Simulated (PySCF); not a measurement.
3-chloropropanoic acid, C₃H₅ClO₂.
Structure used (PBE0-D3(BJ)/def2-SVP), in Å, numbered top down from 1:
```
atom  x, y, z in Å
O1     1.414    0.601    0.860
C2     1.122   -0.158   -0.027
O3     2.003   -0.990   -0.593
C4    -0.247   -0.292   -0.635
C5    -1.253    0.605    0.050
Cl6   -2.859    0.448   -0.712
H7     2.852   -0.837   -0.150
H8    -0.556   -1.348   -0.586
H9    -0.175   -0.053   -1.709
H10   -1.361    0.348    1.112
H11   -0.954    1.659   -0.011
```

Linear response at B3LYP/def2-SVPD (PySCF, frozen core in the response, non-relativistic).

Static isotropic polarisability: 59.30 au (8.79 Å³), principal values 45.6, 57.4, 74.9 au.

What is the polarisability at 1064 nm and at the sodium D line?

59.72 au at 1064 nm (+0.7 %), 60.71 au at 589.3 nm (+2.4 %). The rise at 589.3 nm is 3.34 times that at 1064 nm; a pure ω² law gives 3.26. The lowest singlet lies at 211 nm, shorter than both wavelengths.

What is the isotropic C6 coefficient between two such molecules, C6 = (3/π)∫α(iω)² dω?

1567 au (Eh·bohr⁶) by a ten-point quadrature over imaginary frequencies, which is 937 eV·Å⁶ or 90.4 J·nm⁶/mol.

Which effective excitation energy ω̄ makes London's formula C6 = (3/4)α²ω̄ exact here?

ω̄ = 4·C6/(3α²) = 0.594 Eh = 16.2 eV. A one-pole form α(ω) = α/(1 − ω²/ω̄²) fitted to the 1064 nm value gives 13.9 eV.

What molar refraction at the D line follows from R = (4π/3)·N_A·α′, with α′ the polarisability volume?

α′ = 9.00 Å³ gives R = 22.69 cm³/mol, for isolated, non-vibrating species.

What three-body coefficient follows from the one-pole estimate C9 = (3/4)·α·C6?

69700 au. This is an estimate from the two numbers above, not a computed integral.

What n − 1 at the D line would an ideal gas of it have at 273.15 K and 1 atm (2.6868 × 10¹⁹ cm⁻³), by n − 1 = 2π·N·α′?

15.19 × 10⁻⁴, a formal value whether or not that pressure can be reached.

One conformer stands for the species.

Cost: the TDDFT B3LYP/def2-SVPD run behind this (11 atoms in its input) needed 32 s on one thread (processor not recorded).
